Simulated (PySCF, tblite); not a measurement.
# C₂H₆O₂: changes of charge, electronic excitations

What do calculations give for the changes of charge, electronic excitations of C₂H₆O₂ (`OCCO`)?

Programs: tblite 0.8.0 and PySCF 2.14.0, with routines of our own; each step states its level. All values are computed. Atoms count from 0.

### 1 The starting structure

10 atoms, charge 0, multiplicity 1; geometry from: start built from the parent or by distance geometry.

### 2 Relaxing the molecule with GFN2-xTB

What the job is given:

```
{"job": {"kind": "relax", "xc": "GFN2-xTB", "basis": "xTB"}, "charge": 0, "multiplicity": 1}
O      1.605100     0.490100    -0.371400
C      0.441900     0.591300     0.468100
C     -0.434700    -0.631300     0.271800
O     -0.867000    -0.640100    -1.119900
H      1.262900     0.100500    -1.190300
H     -0.083500     1.509000     0.236900
H      0.799800     0.636300     1.515900
H     -1.326600    -0.578000     0.914000
H      0.101400    -1.559400     0.460900
H     -1.481500     0.090900    -1.231100
```

Command:

```console
$ OMP_NUM_THREADS=1 python redox_run.py task.json out
```

One launch serves the whole session: the jobs run in the order shown.

Standard output:

```text
step      E/eV     max force
  0    -420.38783    1.614
  1    -420.44989    0.399
  2    -420.45655    0.311
  3    -420.46120    0.201
  4    -420.46588    0.179
  5    -420.46783    0.131
  6    -420.46964    0.120
  7    -420.47099    0.122
  8    -420.47197    0.095
  9    -420.47261    0.070
 10    -420.47308    0.060
 11    -420.47343    0.065
 12    -420.47369    0.050
 13    -420.47388    0.035
 14    -420.47403    0.031
 15    -420.47413    0.030
 16    -420.47420    0.026
 17    -420.47427    0.024
 18    -420.47433    0.020
 19    -420.47436    0.014
 20    -420.47438    0.014
 21    -420.47440    0.014
 22    -420.47443    0.020
 23    -420.47446    0.019
 24    -420.47448    0.012
 25    -420.47449    0.009
```

Along the way:

| step | energy from step 0 (eV) | largest force (eV/Å) |
| --- | --- | --- |
| 0 | 0.0000 | 1.6143 |
| 1 | -0.0621 | 0.3994 |
| 2 | -0.0687 | 0.3114 |
| 3 | -0.0734 | 0.2008 |
| 4 | -0.0781 | 0.1790 |
| 5 | -0.0800 | 0.1312 |
| 6 | -0.0818 | 0.1199 |
| 7 | -0.0832 | 0.1221 |
| 8 | -0.0841 | 0.0950 |
| 9 | -0.0848 | 0.0702 |
| 10 | -0.0852 | 0.0598 |
| 11 | -0.0856 | 0.0654 |
| 12 | -0.0859 | 0.0495 |
| 13 | -0.0861 | 0.0347 |
| 14 | -0.0862 | 0.0305 |
| 15 | -0.0863 | 0.0302 |
| 16 | -0.0864 | 0.0263 |
| 17 | -0.0864 | 0.0240 |
| 18 | -0.0865 | 0.0205 |
| 19 | -0.0865 | 0.0145 |
| 20 | -0.0865 | 0.0136 |
| 21 | -0.0866 | 0.0139 |
| 22 | -0.0866 | 0.0197 |
| 23 | -0.0866 | 0.0189 |
| 24 | -0.0867 | 0.0122 |
| 25 | -0.0867 | 0.0090 |

Distances of close pairs at the start and the end, largest changes first:

| bond | before (Å) | after (Å) | change (Å) |
| --- | --- | --- | --- |
| C2–O3 | 1.457 | 1.410 | -0.047 |
| O0–C1 | 1.438 | 1.404 | -0.034 |
| C1–H5 | 1.082 | 1.104 | +0.021 |
| C1–H6 | 1.108 | 1.092 | -0.016 |
| C1–C2 | 1.517 | 1.531 | +0.014 |
| C2–H8 | 1.088 | 1.092 | +0.004 |
| O3–H9 | 0.961 | 0.964 | +0.003 |
| C2–H7 | 1.100 | 1.098 | -0.003 |

The final coordinates are the input of the step that follows.

### 3 Infrared spectrum with GFN2-xTB

What the job is given:

```
{"job": {"kind": "ir", "xc": "GFN2-xTB", "basis": "xTB"}, "charge": 0, "multiplicity": 1}
O      1.592681     0.499363    -0.356198
C      0.458812     0.583125     0.467006
C     -0.467661    -0.618017     0.258241
O     -0.905416    -0.688341    -1.080716
H      1.307407     0.128162    -1.202554
H     -0.098106     1.511579     0.253443
H      0.811839     0.618699     1.499734
H     -1.315315    -0.565339     0.953387
H      0.083826    -1.543926     0.434886
H     -1.450302     0.084004    -1.272287
```

Standard output:

```text
mode    cm-1     km/mol
  1     115.1      3.49
  2     306.4     27.52
  3     342.7    104.54
  4     402.1    200.68
  5     530.6     31.45
  6     884.2     16.42
  7     912.9     12.31
  8    1028.0     40.57
  9    1071.5     67.02
 10    1109.7     89.22
 11    1159.5      8.83
 12    1182.4     34.43
 13    1299.0      7.55
 14    1305.1     31.07
 15    1331.7     62.07
 16    1352.5     69.71
 17    1461.6      1.81
 18    1478.3      1.72
 19    2836.5     79.96
 20    2904.8     66.28
 21    2985.2     29.63
 22    2996.0     24.30
 23    3487.0     28.35
 24    3533.8      8.17
ZPE 215.427  H(298)-E 231.332  G(298)-E 143.525 kJ/mol  S 294.51 J/(mol K)
```

The strongest bands and the atoms that carry them (share of the mass-weighted mode):

| cm⁻¹ | km/mol | atoms |
| --- | --- | --- |
| 343 | 104.5 | H9 65 %, H4 20 % |
| 402 | 200.7 | H4 66 %, H9 19 % |
| 1072 | 67.0 | C2 27 %, O3 18 %, H6 14 %, O0 14 % |
| 1110 | 89.2 | C1 28 %, C2 22 %, O0 15 %, H8 13 % |
| 1332 | 62.1 | H8 30 %, H9 25 %, C2 13 % |
| 1352 | 69.7 | H6 21 %, H4 20 %, C1 17 %, H5 15 % |
| 2836 | 80.0 | H5 93 % |
| 2905 | 66.3 | H7 93 % |

### 4 Geometry optimisation at PBE0-D3(BJ)/def2-SVP

The job, as its differences from that of step 3:

```diff
@@ -1,2 +1,2 @@
-{"job": {"kind": "ir", "xc": "GFN2-xTB", "basis": "xTB"}, "charge": 0, "multiplicity": 1}
+{"job": {"xc": "PBE0", "basis": "def2-SVP", "d3": "d3bj", "grid": 1, "kind": "geom"}, "charge": 0, "multiplicity": 1}
 O      1.592681     0.499363    -0.356198
```

Standard output:

```text
step   0  E = -229.82722413  max force = 0.014772
step   1  E = -229.82802373  max force = 0.006811
step   2  E = -229.82840719  max force = 0.002801
step   3  E = -229.82846508  max force = 0.000788
step   4  E = -229.82847566  max force = 0.000312
optimisation converged
```

It took 8.6 s on 1 thread of Arm Neoverse V2, shared host; peak memory 0.36 GiB.

Along the way:

| step | energy from step 0 (eV) | largest force component (eV/Å) |
| --- | --- | --- |
| 0 | 0.0000 | 0.7596 |
| 1 | -0.0218 | 0.3502 |
| 2 | -0.0322 | 0.1440 |
| 3 | -0.0338 | 0.0405 |
| 4 | -0.0341 | 0.0160 |

Distances of close pairs at the start and the end, largest changes first:

| bond | before (Å) | after (Å) | change (Å) |
| --- | --- | --- | --- |
| C1–C2 | 1.531 | 1.516 | -0.015 |
| C1–H6 | 1.092 | 1.103 | +0.011 |
| C1–H5 | 1.104 | 1.114 | +0.010 |
| C2–H7 | 1.098 | 1.107 | +0.009 |
| C2–H8 | 1.092 | 1.101 | +0.009 |
| O0–C1 | 1.404 | 1.395 | -0.009 |
| O3–H9 | 0.964 | 0.964 | -0.001 |
| C2–O3 | 1.410 | 1.411 | +0.001 |

The next job starts from the end point, and lists it.

| at the end point | value |
| --- | --- |
| point group (found at 0.08 Å tolerance) | C1 |
| rotational constants (GHz, main isotopes) | 15.023, 5.875, 4.778 |
| dipole moment (D) | 2.36 |

### 5 Harmonic vibrations (C₂H₆O₂): PBE0-D3(BJ)/def2-SVP

What the job is given:

```
{"job": {"xc": "PBE0", "basis": "def2-SVP", "d3": "d3bj", "grid": 2, "kind": "hessian"}, "charge": 0, "multiplicity": 1}
O      1.474971     0.164071    -0.800014
C      0.635397     0.565500     0.239139
C     -0.457496    -0.460925     0.465952
O     -1.114953    -0.743852    -0.750130
H      0.890250    -0.250425    -1.450136
H      0.165972     1.554163     0.032156
H      1.238192     0.689502     1.154472
H     -1.158633    -0.127409     1.254605
H     -0.007883    -1.410275     0.796176
H     -1.659102     0.017635    -0.980134
```

Standard output:

```text
coarse grid: 8064 points
cycle   1  E = -229.6726800997  dE =  4.156e-01  |g| = 7.794e-01  |ddm| = 2.962e+00
cycle   2  E = -229.5704420164  dE =  1.022e-01  |g| = 1.078e+00  |ddm| = 1.576e+00
cycle   3  E = -229.7852124301  dE = -2.148e-01  |g| = 6.416e-02  |ddm| = 9.919e-01
cycle   4  E = -229.7859917469  dE = -7.793e-04  |g| = 2.424e-02  |ddm| = 7.375e-02
cycle   5  E = -229.7861335659  dE = -1.418e-04  |g| = 5.666e-03  |ddm| = 2.718e-02
cycle   6  E = -229.7861405176  dE = -6.952e-06  |g| = 7.160e-04  |ddm| = 5.718e-03
final grid: 77064 points
cycle   7  E = -229.8284798749  dE = -1.807e-05  |g| = 9.153e-03  |ddm| = 2.096e-02
cycle   8  E = -229.8284643794  dE =  1.550e-05  |g| = 1.287e-02  |ddm| = 1.547e-02
cycle   9  E = -229.8284966862  dE = -3.231e-05  |g| = 5.850e-04  |ddm| = 9.191e-03
cycle  10  E = -229.8284967620  dE = -7.576e-08  |g| = 1.268e-04  |ddm| = 6.916e-04
cycle  11  E = -229.8284967654  dE = -3.445e-09  |g| = 2.093e-05  |ddm| = 1.237e-04
cycle  12  E = -229.8284967655  dE = -5.787e-11  |g| = 1.409e-05  |ddm| = 3.143e-05
cycle  13  E = -229.8284967655  dE = -3.490e-11  |g| = 1.016e-06  |ddm| = 1.085e-05
converged SCF energy = -229.8284967655

mode    cm-1
  1     189.1
  2     334.4
  3     357.8
  4     532.6
  5     570.1
  6     889.2
  7     915.2
  8    1066.1
  9    1118.0
 10    1157.9
 11    1219.4
 12    1240.2
 13    1369.6
 14    1379.4
 15    1398.7
 16    1446.3
 17    1476.8
 18    1494.3
 19    2955.0
 20    3035.0
 21    3098.1
 22    3129.2
 23    3808.0
 24    3868.8
ZPE 227.584  H(298)-E 242.586  G(298)-E 156.767 kJ/mol  S 287.84 J/(mol K)
```

Wall time 67 s (1 thread of Arm Neoverse V2, shared host); peak memory 1.3 GiB.

Zero-point energy 227.58 kJ/mol (xTB gave 215.43).

### 6 Single point (C2H6O2): wB97X-D3(BJ)/ma-def2-TZVP

Geometry: PBE0-D3(BJ)/def2-SVP.

The job, as its differences from that of step 5:

```diff
@@ -1,2 +1,2 @@
-{"job": {"xc": "PBE0", "basis": "def2-SVP", "d3": "d3bj", "grid": 2, "kind": "hessian"}, "charge": 0, "multiplicity": 1}
+{"job": {"kind": "sp", "xc": "wB97X", "basis": "ma-def2-TZVP", "d3": "d3bj", "grid": 2}, "charge": 0, "multiplicity": 1}
 O      1.474971     0.164071    -0.800014
```

Standard output:

```text
coarse grid: 8064 points
cycle   1  E = -230.3081662374  dE =  5.150e-01  |g| = 7.960e-01  |ddm| = 2.049e+00
cycle   2  E = -230.3040013723  dE =  4.165e-03  |g| = 8.628e-01  |ddm| = 1.268e+00
cycle   3  E = -230.4242268905  dE = -1.202e-01  |g| = 4.216e-02  |ddm| = 5.948e-01
cycle   4  E = -230.4246136001  dE = -3.867e-04  |g| = 9.995e-03  |ddm| = 4.622e-02
cycle   5  E = -230.4246455783  dE = -3.198e-05  |g| = 2.032e-03  |ddm| = 1.904e-02
cycle   6  E = -230.4246469686  dE = -1.390e-06  |g| = 8.030e-04  |ddm| = 4.618e-03
final grid: 77064 points
cycle   7  E = -230.4224941353  dE = -4.568e-05  |g| = 5.331e-03  |ddm| = 2.852e-02
cycle   8  E = -230.4224939163  dE =  2.191e-07  |g| = 5.410e-03  |ddm| = 5.586e-03
cycle   9  E = -230.4224985010  dE = -4.585e-06  |g| = 3.155e-04  |ddm| = 3.073e-03
cycle  10  E = -230.4224985230  dE = -2.205e-08  |g| = 1.030e-04  |ddm| = 4.425e-04
cycle  11  E = -230.4224985258  dE = -2.760e-09  |g| = 2.583e-05  |ddm| = 1.390e-04
converged SCF energy = -230.4224985258
```

Wall time 5.2 s (1 thread of Arm Neoverse V2, shared host); peak memory 0.6 GiB.

### 7 Single point (C₂H₆O₂+ (doublet)): wB97X-D3(BJ)/ma-def2-TZVP

Geometry: PBE0-D3(BJ)/def2-SVP, that of another charge or spin state.

The job, as its differences from that of step 6:

```diff
@@ -1,2 +1,2 @@
-{"job": {"kind": "sp", "xc": "wB97X", "basis": "ma-def2-TZVP", "d3": "d3bj", "grid": 2}, "charge": 0, "multiplicity": 1}
+{"job": {"kind": "sp", "xc": "wB97X", "basis": "ma-def2-TZVP", "d3": "d3bj", "grid": 2}, "charge": 1, "multiplicity": 2}
 O      1.474971     0.164071    -0.800014
```

Standard output:

```text
final grid: 77064 points
cycle   1  E = -229.9774567106  dE = -6.907e-04  |g| = 4.242e-01  |ddm| = 4.802e-01
cycle   2  E = -229.9376102234  dE =  3.985e-02  |g| = 5.325e-01  |ddm| = 4.785e-01
cycle   3  E = -230.0358262136  dE = -9.822e-02  |g| = 5.157e-02  |ddm| = 3.019e-01
cycle   4  E = -230.0368439586  dE = -1.018e-03  |g| = 1.430e-02  |ddm| = 3.588e-02
cycle   5  E = -230.0369429162  dE = -9.896e-05  |g| = 7.614e-03  |ddm| = 1.729e-02
cycle   6  E = -230.0369809365  dE = -3.802e-05  |g| = 3.532e-03  |ddm| = 6.543e-03
cycle   7  E = -230.0370056344  dE = -2.470e-05  |g| = 1.920e-03  |ddm| = 7.756e-03
cycle   8  E = -230.0370170156  dE = -1.138e-05  |g| = 1.179e-03  |ddm| = 6.133e-03
cycle   9  E = -230.0370219592  dE = -4.944e-06  |g| = 5.842e-04  |ddm| = 5.547e-03
cycle  10  E = -230.0370230114  dE = -1.052e-06  |g| = 3.240e-04  |ddm| = 2.390e-03
cycle  11  E = -230.0370234350  dE = -4.236e-07  |g| = 2.132e-04  |ddm| = 1.517e-03
cycle  12  E = -230.0370236906  dE = -2.557e-07  |g| = 1.579e-04  |ddm| = 9.884e-04
cycle  13  E = -230.0370238717  dE = -1.811e-07  |g| = 8.915e-05  |ddm| = 1.301e-03
cycle  14  E = -230.0370239616  dE = -8.986e-08  |g| = 7.519e-05  |ddm| = 7.313e-04
cycle  15  E = -230.0370239899  dE = -2.826e-08  |g| = 3.185e-05  |ddm| = 5.915e-04
cycle  16  E = -230.0370239967  dE = -6.804e-09  |g| = 2.063e-05  |ddm| = 2.801e-04
converged SCF energy = -230.0370239967
```

Wall time 16 s (1 thread of Arm Neoverse V2, shared host); peak memory 0.65 GiB.

### 8 Optimising the geometry with GFN2-xTB

This step treats C2H6O2+ (doublet), labelled `OCC[OH+]` (the label fixes atoms and charge, not where charge and spin sit).

What the job is given:

```
{"job": {"kind": "relax", "xc": "GFN2-xTB", "basis": "xTB"}, "charge": 1, "multiplicity": 2}
O      1.491200     0.158000    -0.805300
C      0.624700     0.574200     0.216100
C     -0.440000    -0.468500     0.469100
O     -1.117400    -0.729200    -0.770700
H      0.887000    -0.254300    -1.438800
H      0.155000     1.552400     0.023400
H      1.238600     0.695300     1.143500
H     -1.147200    -0.118400     1.259600
H      0.001100    -1.417100     0.794900
H     -1.668500     0.015000    -0.974800
```

Standard output:

```text
step      E/eV     max force
  0    -405.62644    2.886
  1    -405.88463    0.948
  2    -405.93780    0.640
  3    -405.96883    0.478
  4    -406.00486    0.445
  5    -406.02782    0.437
  6    -406.04984    0.455
  7    -406.06994    0.454
  8    -406.09058    0.350
  9    -406.10805    0.380
 10    -406.12401    0.376
 11    -406.14006    0.461
 12    -406.16235    0.446
 13    -406.18767    0.450
 14    -406.20207    0.406
 15    -406.20590    0.654
 16    -406.21585    0.243
 17    -406.21984    0.155
 18    -406.22406    0.142
 19    -406.22681    0.154
 20    -406.22974    0.150
 21    -406.23179    0.113
 22    -406.23307    0.094
 23    -406.23373    0.081
 24    -406.23438    0.078
 25    -406.23517    0.084
 26    -406.23606    0.076
 27    -406.23697    0.077
 28    -406.23795    0.098
 29    -406.23926    0.127
 30    -406.24092    0.118
 31    -406.24249    0.096
 32    -406.24370    0.097
 33    -406.24468    0.092
 34    -406.24574    0.110
 35    -406.24689    0.122
 36    -406.24786    0.106
 37    -406.24849    0.056
 38    -406.24881    0.046
 39    -406.24909    0.071
 40    -406.24935    0.055
 41    -406.24955    0.041
 42    -406.24969    0.043
 43    -406.24990    0.046
 44    -406.25022    0.078
 45    -406.25064    0.086
 46    -406.25107    0.074
 47    -406.25146    0.063
 48    -406.25183    0.053
 49    -406.25218    0.058
 50    -406.25247    0.043
 51    -406.25264    0.030
 52    -406.25275    0.027
 53    -406.25285    0.023
 54    -406.25292    0.014
 55    -406.25294    0.012
 56    -406.25295    0.009
```

The steps of the relaxation: (not every step is listed)

| step | energy from step 0 (eV) | largest force (eV/Å) |
| --- | --- | --- |
| 0 | 0.0000 | 2.8859 |
| 1 | -0.2582 | 0.9479 |
| 2 | -0.3114 | 0.6400 |
| 3 | -0.3424 | 0.4778 |
| 4 | -0.3784 | 0.4451 |
| 5 | -0.4014 | 0.4373 |
| 6 | -0.4234 | 0.4554 |
| 7 | -0.4435 | 0.4544 |
| 8 | -0.4641 | 0.3503 |
| 12 | -0.5359 | 0.4464 |
| 16 | -0.5894 | 0.2433 |
| 20 | -0.6033 | 0.1501 |
| 24 | -0.6079 | 0.0784 |
| 28 | -0.6115 | 0.0980 |
| 32 | -0.6173 | 0.0966 |
| 36 | -0.6214 | 0.1060 |
| 40 | -0.6229 | 0.0547 |
| 44 | -0.6238 | 0.0781 |
| 48 | -0.6254 | 0.0526 |
| 51 | -0.6262 | 0.0296 |
| 52 | -0.6263 | 0.0272 |
| 53 | -0.6264 | 0.0227 |
| 54 | -0.6265 | 0.0137 |
| 55 | -0.6265 | 0.0117 |
| 56 | -0.6265 | 0.0094 |

Distances of close pairs at the start and the end, largest changes first:

| bond | before (Å) | after (Å) | change (Å) |
| --- | --- | --- | --- |
| C1–C2 | 1.512 | 1.679 | +0.167 |
| C2–O3 | 1.437 | 1.337 | -0.100 |
| O0–C1 | 1.403 | 1.331 | -0.072 |
| O3–H9 | 0.948 | 0.973 | +0.025 |
| C2–H7 | 1.117 | 1.094 | -0.023 |
| C1–H6 | 1.119 | 1.096 | -0.022 |
| O0–H4 | 0.968 | 0.974 | +0.006 |
| C1–H5 | 1.102 | 1.097 | -0.005 |

The next job starts from the end point, and lists it.

### 9 Harmonic vibrations with GFN2-xTB

What the job is given:

```
{"job": {"kind": "ir", "xc": "GFN2-xTB", "basis": "xTB"}, "charge": 1, "multiplicity": 2}
O      1.612464     0.010547    -0.630337
C      0.690367     0.559953     0.156856
C     -0.565154    -0.513772     0.454208
O     -1.293420    -0.677741    -0.654528
H      1.478176     0.110442    -1.589802
H      0.187082     1.448528    -0.244030
H      1.115479     0.708588     1.156361
H     -1.087364    -0.082727     1.313539
H     -0.029948    -1.442445     0.686584
H     -2.083202    -0.114079    -0.731822
```

Standard output:

```text
mode    cm-1     km/mol
  1     139.3      5.99
  2     269.4     14.28
  3     383.6    314.24
  4     413.5     70.19
  5     454.5     16.74
  6     635.6      4.02
  7     882.2     23.57
  8     921.2     26.32
  9    1075.9     91.46
 10    1103.1    138.91
 11    1156.7     13.83
 12    1210.1     12.00
 13    1228.6     94.23
 14    1243.5     18.35
 15    1261.3    137.01
 16    1274.7     61.59
 17    1392.2      0.31
 18    1398.4      1.61
 19    2901.5     29.89
 20    2918.1     46.82
 21    2940.0     12.76
 22    2953.9      4.19
 23    3368.8    179.82
 24    3379.3    154.61
ZPE 208.780  H(298)-E 225.026  G(298)-E 135.049 kJ/mol  S 301.78 J/(mol K)
```

The strongest bands and the atoms that carry them (share of the mass-weighted mode):

| cm⁻¹ | km/mol | atoms |
| --- | --- | --- |
| 384 | 314.2 | H4 62 %, H9 22 % |
| 414 | 70.2 | H9 29 %, O3 20 %, C1 18 %, C2 14 % |
| 1076 | 91.5 | H9 24 %, H4 20 %, H8 15 %, H5 13 % |
| 1103 | 138.9 | H4 26 %, H6 18 %, H9 17 %, H7 14 % |
| 1229 | 94.2 | O3 21 %, C1 18 %, C2 17 %, O0 15 % |
| 1261 | 137.0 | H5 27 %, H4 22 %, O0 17 %, C1 11 % |
| 3369 | 179.8 | H4 83 %, H9 12 % |
| 3379 | 154.6 | H9 83 %, H4 12 % |

[end of part 1 of 3]
